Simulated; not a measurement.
The gradient vanishes at this geometry of [CH3O]+ (point group Cs).

```xyz
5

C     -0.3964     0.0362     0.1010
O      0.6743    -0.5726    -0.1173
H     -1.2430    -0.5861     0.3913
H     -0.4669     1.1218     0.0037
H      1.4321     0.0005    -0.3786
```
Charge +1, spin multiplicity 1.

### Question
A frequency calculation with frozen-core CCSD(T)/def2-TZVP, restricted follows. What does it show?

### Answer
Minimum. Harmonic wavenumbers (cm⁻¹): 1032, 1117, 1241, 1391, 1481, 1657, 3097, 3244, 3579.
